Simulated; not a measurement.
The input, for the program:

```yaml
crystal:
  periodic: [false, false, false]
  atoms:
    - {symbol: Hf, position_ang: [0.002625, 0.000000, 0.215268]}
    - {symbol: O, position_ang: [-0.051144, 0.000000, -2.074980]}
    - {symbol: H, position_ang: [0.173507, -0.786654, -2.591810]}
    - {symbol: H, position_ang: [0.173507, 0.786654, -2.591810]}
basis:
  gaussian: {orbitals: def2-SVP}
magnetization: {spin_polarized: true, initial_magnetization: 2}
hamiltonian: {xc: {name: PBE}}
output: {orbitals: {seedname: orbitals}}
```

```sh
$ dft run in.yaml --threads 1 --pin off --events-out ev --progress --plain --max-ram 2393MiB
```

Output:

```
573 factors; their error is unknown
mean field evaluation 1: about -3374.6359 eV, gradient 3.4e1 eV
mean field evaluation 2: about -3360.5834 eV, gradient 6.8e1 eV
mean field evaluation 4: about -3378.7679 eV, gradient 3.6e0 eV
mean field evaluation 8: about -3378.8145 eV, gradient 2.2e-1 eV
mean field evaluation 16: about -3378.8172 eV, gradient 1.9e-2 eV
mean field evaluation 32: about -3378.8170 eV, gradient 2.4e-3 eV
mean field evaluation 64: about -3378.3169 eV, gradient 3.3e0 eV
mean field evaluation 96: about -3378.7996 eV, gradient 1.0e-1 eV
mean field evaluation 128: about -3378.5879 eV, gradient 1.4e-1 eV
mean field evaluation 160: about -3376.4139 eV, gradient 9.7e0 eV
mean field evaluation 192: about -3377.7798 eV, gradient 2.1e0 eV
mean field evaluation 224: about -3378.3230 eV, gradient 9.9e-1 eV
mean field -3378.81687590 eV, -124.1692299448 hartree, gradient 3.6e-6 eV, S^2 2.010085; 10 other end points of the search recorded, 0 dependent functions left out
reference -3378.81691204 eV, -124.1692312730 hartree; 12, 10 occupied and 44, 46 virtual orbitals, 573 factors
Total energy: -3378.81691204 eV, -124.1692312730 hartree
```

Ran on 1 thread of Arm Neoverse V1, shared host: 40 s wall, 0.17 GiB peak host memory.
